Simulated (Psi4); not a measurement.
# AlBH6 (H2Al(BH4)), step by step

We compute a geometry optimisation (singlet AlBH6, HF/6-31G*), then the energy (doublet [AlBH6]+, UHF/6-31G*), then a geometry optimisation (doublet [AlBH6]+, UHF/6-31G*) of AlBH6. 

Program for the calculation: Psi4 1.11.

## (1) The structure to begin with

AlBH6: 8 atoms, total charge 0, spin state singlet. The shape comes from GFN2-xTB, which is rough for such elements, and wasn't checked as a minimum. The run starts from this shape.

Bond lengths: Al1–B3 2.216 Å, H2–B3 1.302 Å, B3–H4 1.300 Å, Al1–H5 1.552 Å, Al1–H6 1.552 Å, B3–H7 1.178 Å, B3–H8 1.177 Å. Some angles: Al1–B3–H2 52.2°, Al1–B3–H4 52.4°, Al1–B3–H7 119.0°, Al1–B3–H8 121.0°, B3–Al1–H5 123.7°, B3–Al1–H6 122.9°, H2–B3–H4 104.6°, H2–B3–H7 107.7°, H2–B3–H8 107.8°, H4–B3–H7 107.8°.

## (2) A structure relaxation at HF/6-31G(d) (density fitting, Cartesian functions) (run 1)

The input, calc.dat:

```
memory 1600 mb

molecule geom {
  0 1
  Al    -0.872330    -0.514150    -0.478720
  H      0.096830     0.945450    -0.494590
  B      0.854410     0.502140     0.466870
  H      0.387400    -0.681460     0.733140
  H     -0.754240    -1.432160    -1.724810
  H     -2.325190    -0.376490     0.049730
  H      0.669960     1.182470     1.410950
  H      1.943150     0.374200     0.037420
}

set basis 6-31G*
set reference rhf

optimize("scf")
```

The run is started by

```sh
$ psi4 -n 1 calc.dat calc.out
```

calc.out:

```text
Psi4 1.11 release

gradient() will perform analytic gradient computation.

   => Loading Basis Set <=

    Name: 6-31G*
    Role: ORBITAL
    Keyword: BASIS

         ---------------------------------------------------------
                                   SCF
                              RHF Reference
                        1 Threads,   1525 MiB Core
         ---------------------------------------------------------

  ==> Geometry <==

    Molecular point group: c1
    Full point group: C1

    Geometry (in Angstrom), charge = 0, multiplicity = 1:

       Center              X                  Y                   Z               Mass
    ------------   -----------------  -----------------  -----------------  -----------------
         AL          -0.551871288099    -0.324943396070    -0.302399744981    26.981538530000
         H            0.417288711901     1.134656603930    -0.318269744981     1.007825032230
         B            1.174868711901     0.691346603930     0.643190255019    11.009305360000
[... 4 lines of this table left out ...]
         H            2.263608711901     0.563406603930     0.213740255019     1.007825032230

  Running in c1 symmetry.

  Rotational constants: A =      2.21100  B =      0.30390  C =      0.28658 [cm^-1]
  Rotational constants: A =  66284.20915  B =   9110.78569  C =   8591.51039 [MHz]
  Nuclear repulsion =   50.055727267243114

  Charge       = 0
  Multiplicity = 1
  Electrons    = 24
  Nalpha       = 12
  Nbeta        = 12

  ==> Algorithm <==

  SCF Algorithm Type is DF.
  DIIS enabled.
  MOM disabled.
  Fractional occupation disabled.
  Guess Type is SAD.
  Energy threshold   = 1.00e-08
  Density threshold  = 1.00e-08
  Integral threshold = 1.00e-12

  ==> Primary Basis <==

  Basis Set: 6-31G*
    Blend: 6-31G*
    Number of shells: 26
    Number of basis functions: 46
    Number of Cartesian functions: 46
    Spherical Harmonics?: false
    Max angular momentum: 2

   => Loading Basis Set <=

    Name: (6-31G* AUX)
    Role: JKFIT
    Keyword: DF_BASIS_SCF

  ==> Integral Setup <==

  DFHelper Memory: AOs need 0.007 GiB; user supplied 1.118 GiB.
  SCF_SUBTYPE=INCORE selected. In-core MEM_DF algorithm will be used.
  Using in-core AOs.

  ==> MemDFJK: Density-Fitted J/K Matrices <==

    J tasked:                   Yes
    K tasked:                   Yes
    wK tasked:                   No
    Memory [MiB]:              1144
    Algorithm:                 Core
    Schwarz Cutoff:           1E-12
    Mask sparsity (%):       0.0945
    Fitting Condition:        1E-10

   => Auxiliary Basis Set <=

  Basis Set: (6-31G* AUX)
    Blend: CC-PVDZ-JKFIT
    Number of shells: 114
    Number of basis functions: 361
    Number of Cartesian functions: 361
    Spherical Harmonics?: false
    Max angular momentum: 3

  Minimum eigenvalue in the overlap matrix is 1.0502822766E-02.
  Reciprocal condition number of the overlap matrix is 1.5649694494E-03.
    Using symmetric orthogonalization.

  ==> Pre-Iterations <==

  SCF Guess: Superposition of Atomic Densities via on-the-fly atomic UHF (no occupation information).

   -------------------------
    Irrep   Nso     Nmo
   -------------------------
     A         46      46
   -------------------------
    Total      46      46
   -------------------------

  ==> Iterations <==

                           Total Energy        Delta E     RMS |[F,P]|

   @DF-RHF iter SAD:  -269.28964973115296   -2.69290e+02   0.00000e+00
   @DF-RHF iter   1:  -270.01344471381481   -7.23795e-01   3.60567e-03 DIIS/ADIIS
   @DF-RHF iter   2:  -270.03897874135077   -2.55340e-02   1.04886e-03 DIIS/ADIIS
   @DF-RHF iter   3:  -270.04127085037271   -2.29211e-03   3.00731e-04 DIIS/ADIIS
   @DF-RHF iter   4:  -270.04158062375615   -3.09773e-04   4.49908e-05 DIIS
   @DF-RHF iter   5:  -270.04158721475613   -6.59100e-06   6.34958e-06 DIIS
   @DF-RHF iter   6:  -270.04158735334039   -1.38584e-07   1.62136e-06 DIIS
   @DF-RHF iter   7:  -270.04158736421863   -1.08782e-08   2.35675e-07 DIIS
   @DF-RHF iter   8:  -270.04158736444907   -2.30443e-10   3.92878e-08 DIIS
   @DF-RHF iter   9:  -270.04158736445459   -5.51381e-12   6.35078e-09 DIIS
  Energy and wave function converged.

  ==> Post-Iterations <==

    Orbital Energies [Eh]
    ---------------------

    Doubly Occupied:

       1A    -58.494651     2A     -7.590471     3A     -4.917623
       4A     -3.232635     5A     -3.230866     6A     -3.229972
       7A     -0.798761     8A     -0.571415     9A     -0.519042
      10A     -0.495851    11A     -0.489412    12A     -0.436205

    Virtual:

      13A      0.061158    14A      0.126161    15A      0.156381
      16A      0.159814    17A      0.224413    18A      0.245807
      19A      0.249532    20A      0.255565    21A      0.377713
[... 7 lines of this table left out ...]
      43A      2.111098    44A      2.140140    45A      2.363794
      46A      3.841105

    Final Occupation by Irrep:
              A
    DOCC [    12 ]
    NA   [    12 ]
    NB   [    12 ]

  @DF-RHF Final Energy:  -270.04158736445459

   => Energetics <=

    Nuclear Repulsion Energy =             50.0557272672431139
    One-Electron Energy =                -472.1808241011814289
    Two-Electron Energy =                 152.0835094694836869
    Total Energy =                       -270.0415873644545854

Computation Completed

Properties will be evaluated at   0.000000,   0.000000,   0.000000 [a0]

Properties computed using the SCF density matrix

 Multipole Moments:

[... 5 lines left out ...]
 Dipole X            :         -1.3931125            1.2107080           -0.1824045
[... 106 lines left out ...]
	                                 ==> Convergence Check <==
[... 8 lines left out ...]
	  Convergence Criteria     1.00e-06 *    3.00e-04 *             o    1.20e-03 *             o~
[... 104 lines left out ...]
   @DF-RHF iter   1:  -270.04389697573839   -1.00734e-02   8.38633e-05 DIIS
[... 2 lines left out ...]
   @DF-RHF iter   4:  -270.04391272977387   -3.74079e-08   9.47952e-07 DIIS
[... 2 lines left out ...]
   @DF-RHF iter   7:  -270.04391273229675   -4.20641e-12   7.68068e-09 DIIS
[... 10 lines left out ...]
  @DF-RHF Final Energy:  -270.04391273229675
[... 5 lines left out ...]
    Two-Electron Energy =                 152.0321179683894002
[... 16 lines left out ...]
 Dipole Y            :         -0.8843695            0.7436591           -0.1407104
[... 86 lines left out ...]
	Measures of convergence in internal coordinates in au.
[... 77 lines left out ...]
                           Total Energy        Delta E     RMS |[F,P]|
[... 3 lines left out ...]
   @DF-RHF iter   2:  -270.04512014908727   -9.82277e-06   1.67380e-05 DIIS
[... 2 lines left out ...]
   @DF-RHF iter   5:  -270.04512088389720   -2.18046e-09   1.88601e-07 DIIS
[... 2 lines left out ...]
  Energy and wave function converged.
[... 13 lines left out ...]
    Nuclear Repulsion Energy =             50.1816711509475510
[... 2 lines left out ...]
    Total Energy =                       -270.0451208840212303
[... 16 lines left out ...]
 Dipole Z            :         -0.9217312            0.7395450           -0.1821863
[... 90 lines left out ...]
	   Step    Total Energy     Delta E     Max Force     RMS Force      Max Disp      RMS Disp
[... 74 lines left out ...]
   @DF-RHF iter   0:  -270.04782776642139   -2.70048e+02   2.53598e-04
[... 2 lines left out ...]
   @DF-RHF iter   3:  -270.04529548854077   -1.71638e-07   2.11195e-06 DIIS
[... 2 lines left out ...]
   @DF-RHF iter   6:  -270.04529550331898   -2.49543e-11   1.48562e-08 DIIS
[... 5 lines left out ...]
    Final Occupation by Irrep:
[... 10 lines left out ...]
    One-Electron Energy =                -472.5234188145795997
[... 16 lines left out ...]
 Dipole X            :         -1.7539037            1.3891233           -0.3647804
[... 85 lines left out ...]
	                                 ==> Convergence Check <==
[... 8 lines left out ...]
	  Convergence Criteria     1.00e-06 *    3.00e-04 *             o    1.20e-03 *             o
[... 73 lines left out ...]
   @DF-RHF iter   1:  -270.04531309656079   -3.86125e-04   1.66878e-05 DIIS
[... 2 lines left out ...]
   @DF-RHF iter   4:  -270.04531368324831   -5.45509e-09   3.02648e-07 DIIS
[... 2 lines left out ...]
   @DF-RHF iter   7:  -270.04531368358835   -7.95808e-13   1.20137e-09 DIIS
[... 10 lines left out ...]
  @DF-RHF Final Energy:  -270.04531368358835
[... 5 lines left out ...]
    Two-Electron Energy =                 152.2400455004950288
[... 16 lines left out ...]
 Dipole Y            :         -1.0552098            0.8297615           -0.2254483
[... 86 lines left out ...]
	Measures of convergence in internal coordinates in au.
[... 77 lines left out ...]
                           Total Energy        Delta E     RMS |[F,P]|
[... 3 lines left out ...]
   @DF-RHF iter   2:  -270.04531534606781   -9.03534e-08   1.93807e-06 DIIS
[... 2 lines left out ...]
   @DF-RHF iter   5:  -270.04531535654974   -6.46310e-11   2.17481e-08 DIIS
[... 5 lines left out ...]
    Final Occupation by Irrep:
[... 10 lines left out ...]
    One-Electron Energy =                -472.4261296786314688
[... 16 lines left out ...]
 Dipole X            :         -1.7887491            1.4076691           -0.3810800
[... 85 lines left out ...]
	                                 ==> Convergence Check <==
[... 8 lines left out ...]
	  Convergence Criteria     1.00e-06 *    3.00e-04 *             o    1.20e-03 *             o
[... 73 lines left out ...]
   @DF-RHF iter   1:  -270.04531581296487   -3.04947e-04   4.45686e-06 DIIS
[... 2 lines left out ...]
   @DF-RHF iter   4:  -270.04531587714831   -5.86056e-10   6.44435e-08 DIIS
[... 2 lines left out ...]
  Energy and wave function converged.
[... 1 line left out ...]
  ==> Post-Iterations <==

    Orbital Energies [Eh]
    ---------------------

    Doubly Occupied:

       1A    -58.496531     2A     -7.585688     3A     -4.919010
       4A     -3.234129     5A     -3.232709     6A     -3.230921
       7A     -0.795810     8A     -0.566513     9A     -0.516758
      10A     -0.491253    11A     -0.479715    12A     -0.444540

    Virtual:

      13A      0.059983    14A      0.124811    15A      0.146212
      16A      0.174755    17A      0.227751    18A      0.235870
      19A      0.256772    20A      0.257838    21A      0.377023
[... 7 lines of this table left out ...]
      43A      2.090907    44A      2.144942    45A      2.361932
      46A      3.846743

    Final Occupation by Irrep:
              A
    DOCC [    12 ]
    NA   [    12 ]
    NB   [    12 ]

  @DF-RHF Final Energy:  -270.04531587716536

   => Energetics <=

    Nuclear Repulsion Energy =             50.1524613616315094
    One-Electron Energy =                -472.4083999665865008
    Two-Electron Energy =                 152.2106227277895982
    Total Energy =                       -270.0453158771653648

Computation Completed

Properties will be evaluated at   0.000000,   0.000000,   0.000000 [a0]

Properties computed using the SCF density matrix

 Multipole Moments:

 ------------------------------------------------------------------------------------
     Multipole            Electronic (a.u.)      Nuclear  (a.u.)        Total (a.u.)
 ------------------------------------------------------------------------------------

 L = 1.  Multiply by 2.5417464519 to convert [e a0] to [Debye]
 Dipole X            :         -1.7909536            1.4087567           -0.3821969
 Dipole Y            :         -1.0600908            0.8326012           -0.2274896
 Dipole Z            :         -0.9847958            0.7729447           -0.2118511
 Magnitude           :                                                    0.4926529

 ------------------------------------------------------------------------------------

	total time  =          0 seconds =       0.00 minutes

         ------------------------------------------------------------
                                   SCF GRAD
         ------------------------------------------------------------

  ==> Geometry <==

    Molecular point group: c1
    Full point group: C1

    Geometry (in Angstrom), charge = 0, multiplicity = 1:

       Center              X                  Y                   Z               Mass
    ------------   -----------------  -----------------  -----------------  -----------------
         AL          -0.553432976765    -0.326736507250    -0.303178207729    26.981538530000
         H            0.407871044628     1.131463037879    -0.314936061649     1.007825032230
         B            1.160807663997     0.685239020703     0.635798482152    11.009305360000
[... 4 lines of this table left out ...]
         H            2.254460024359     0.542933192406     0.188526962560     1.007825032230

  Nuclear repulsion =   50.152461361631509

   => Auxiliary Basis Set <=

  Basis Set: (6-31G* AUX)
    Blend: CC-PVDZ-JKFIT
    Number of shells: 114
    Number of basis functions: 361
    Number of Cartesian functions: 361
    Spherical Harmonics?: false
    Max angular momentum: 3

  -Total Gradient:
     Atom            X                  Y                   Z
    ------   -----------------  -----------------  -----------------
       1       -0.000056110976     0.000000656398     0.000011427413
       2        0.000011655833     0.000033126361    -0.000037475067
       3        0.000034238695    -0.000031522249    -0.000049680216
[... 4 lines of this table left out ...]
       8        0.000029266480     0.000035633766     0.000039963031

	total time  =          0 seconds =       0.00 minutes

    			-----------------------------------------

    			 OPTKING 3.0: for geometry optimizations

    			        with contributions from

    			-----------------------------------------

	                            ===> Fragment 1 <==

	 Z (Atomic Numbers)          Masses                          Geom
	      13.000000            26.981539         -1.04583675 -0.61744251 -0.57292378
	       1.000000             1.007825          0.77076457  2.13815526 -0.59514290
	       5.000000            11.009305          2.19360857  1.29491408  1.20148500
[... 4 lines of this table left out ...]
	       1.000000             1.007825          4.26031201  1.02599504  0.35626433

	 - Coordinate -           - BOHR/RAD -       - ANG/DEG -
	 R(1,2)           =         3.300584           1.746594
	 R(1,3)           =         4.159284           2.200998
	 R(1,4)           =         3.300621           1.746613
[... 53 lines of this table left out ...]
	 D(6,1,3,8)       =        -3.141634        -180.002386

	        --- Internal Coordinate Step in ANG or DEG, aJ/ANG or AJ/DEG ---
	-------------------------------------------------------------------------------
	           Coordinate      Previous         Force          Change          New
	           ----------      --------        ------          ------        ------
	               R(1,2)       1.74659       -0.00019       -0.00007       1.74652
	               R(1,3)       2.20100       -0.00010        0.00029       2.20129
	               R(1,4)       1.74661       -0.00020       -0.00011       1.74650
[... 53 lines of this table left out ...]
	           D(6,1,3,8)    -180.00239        0.00000        0.00239    -180.00000
	-------------------------------------------------------------------------------

	                                 ==> Convergence Check <==

	Measures of convergence in internal coordinates in au.

	Criteria marked as inactive (o), active & met (*), and active & unmet ( ).

	----------------------------------------------------------------------------------------------
	   Step    Total Energy     Delta E     Max Force     RMS Force      Max Disp      RMS Disp
	----------------------------------------------------------------------------------------------
	  Convergence Criteria     1.00e-06 *    3.00e-04 *             o    1.20e-03 *             o
	----------------------------------------------------------------------------------------------
	     7    -270.04531588   -5.21e-07 *    4.00e-05 *    1.47e-05 o    3.28e-03      1.43e-03 o  ~
	----------------------------------------------------------------------------------------------

Next Geometry in Ang
	Fragment 1 (Ang)

	   Al  -0.5535496755  -0.3268467552  -0.3032804982
	    H   0.4067660684   1.1319305734  -0.3136263130
	    B   1.1608265986   0.6853290284   0.6359059617
[... 4 lines of this table left out ...]
	    H   2.2537437545   0.5417361006   0.1870830945

    Final optimized geometry and variables:
    Molecular point group: c1
    Full point group: C1

    Geometry (in Angstrom), charge = 0, multiplicity = 1:

    AL          -0.553432976765    -0.326736507250    -0.303178207729
    H            0.407871044628     1.131463037879    -0.314936061649
    B            1.160807663997     0.685239020703     0.635798482152
[... 4 lines of this table left out ...]
    H            2.254460024359     0.542933192406     0.188526962560

    Psi4 run time: 0:00:03.49

[set-up sections that repeat, and orbital energies of the middle runs, are left out above]
```

Standard output:

```text
Optimizer: Optimization complete!
```

It took 4.5 s on 1 thread of Intel Xeon 6975P-C (Granite Rapids), shared host; peak memory 0.22 GiB.

Step by step:

```
step  energy from the first frame kept (eV)  largest force (eV/Å)
   0                                 0.0000                0.6084
   1                                -0.0633                0.4489
   2                                -0.0962                0.3152
   3                                -0.1009                0.1178
   4                                -0.1014                0.0248
   5                                -0.1014                0.0049
   6                                -0.1015                0.0035
```

After the run. Bond lengths: Al1–B3 2.201 Å, H2–B3 1.292 Å, B3–H4 1.292 Å, Al1–H5 1.571 Å, Al1–H6 1.571 Å, B3–H7 1.190 Å, B3–H8 1.190 Å. Some angles: Al1–B3–H2 52.5°, Al1–B3–H4 52.5°, Al1–B3–H7 119.1°, Al1–B3–H8 120.0°, B3–Al1–H5 116.6°, B3–Al1–H6 116.2°, H2–B3–H4 105.0°, H2–B3–H7 107.5°, H2–B3–H8 107.5°, H4–B3–H7 107.5°.

## (3) The doublet cation: the energy at UHF/6-31G(d) (density fitting, Cartesian functions) (run 2)

The input, calc.inp:

```
memory 1600 mb

molecule system {
  1 2
  Al    -0.873892    -0.515943    -0.479498
  H      0.087412     0.942256    -0.491256
  B      0.840349     0.496032     0.459478
  H      0.375780    -0.679143     0.729776
  H     -0.563223    -1.406882    -1.736042
  H     -2.275788    -0.265388     0.184421
  H      0.655137     1.182163     1.414322
  H      1.934001     0.353727     0.012207
  symmetry c1
}

set basis 6-31G*
set reference uhf

result, w = energy('scf', return_wfn=True)
```

The run is started by

```sh
$ psi4 -i calc.inp -o calc.out -n 1
```

calc.out, cut to the lines that bear on the results:

```text
[...]
  Running in c1 symmetry.
[...]
  Nuclear repulsion =   50.152463811293806
[...]
  Multiplicity = 2
[...]
  Nalpha       = 12
  Nbeta        = 11
[...]
    Number of basis functions: 46
[...]
   @DF-UHF iter   1:  -269.56925051237863   -2.79087e-01   4.83570e-03 ADIIS/DIIS
[...]
   @DF-UHF iter  11:  -269.63767175849586   -7.06973e-09   2.77379e-07 DIIS
[...]
   @S^2 Observed:                8.359427064E-01
[...]
    Orbital Energies [Eh]
    ---------------------
    Alpha Occupied:
       1A    -58.788961     2A     -7.774695     3A     -5.207659
       4A     -3.527069     5A     -3.520969     6A     -3.518995
       7A     -1.005907     8A     -0.890371     9A     -0.843148
      10A     -0.713612    11A     -0.696381    12A     -0.666393
    Alpha Virtual:
      13A     -0.149572    14A     -0.099682    15A     -0.068417
      16A     -0.036378    17A     -0.003554    18A      0.039102
      19A      0.041332    20A      0.065462    21A      0.154245
      22A      0.167412    23A      0.240964    24A      0.248068
      25A      0.341865    26A      0.382035    27A      0.460101
[...]
  @DF-UHF Final Energy:  -269.63767175849586
   => Energetics <=
    Nuclear Repulsion Energy =             50.1524638112938064
    One-Electron Energy =                -466.3049290005643570
    Two-Electron Energy =                 146.5147934307747164
    Total Energy =                       -269.6376717584958556
  UHF NO Occupations:
  HONO-2 :   10  A 1.9998351
  HONO-1 :   11  A 1.9563586
[...]
 Multipole Moments:
 ------------------------------------------------------------------------------------
     Multipole            Electronic (a.u.)      Nuclear  (a.u.)        Total (a.u.)
 ------------------------------------------------------------------------------------
 L = 1.  Multiply by 2.5417464519 to convert [e a0] to [Debye]
 Dipole X            :         -2.9216960            1.4087567           -1.5129393
 Dipole Y            :         -1.7269765            0.8326012           -0.8943753
 Dipole Z            :         -1.6032998            0.7729441           -0.8303557
 Magnitude           :                                                    1.9438064
[...]
```

Wall time 2 s (1 thread of Intel Xeon 6975P-C (Granite Rapids), shared host); peak memory 0.19 GiB.

(Continued in part 2 of 2.)
